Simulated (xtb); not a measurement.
A geometry relaxed with GFN2-xTB (xtb), charge 0, multiplicity 1:

```xyz
5

C      0.0000     0.0000     0.0000
H      0.0534    -0.7721     0.7564
H     -0.2706     0.9401     0.4627
H     -0.7463    -0.2676    -0.7365
H      0.9635     0.0995    -0.4825
```

Question: Write the SMILES and the bond lengths and angles.

Answer: `C`
Bonded distances (Å): C1–H2 1.082, C1–H3 1.082, C1–H4 1.082, C1–H5 1.082. Angles (°): H2–C1–H3 109.5, H2–C1–H4 109.5, H2–C1–H5 109.5, H3–C1–H4 109.5, H3–C1–H5 109.5, H4–C1–H5 109.5.
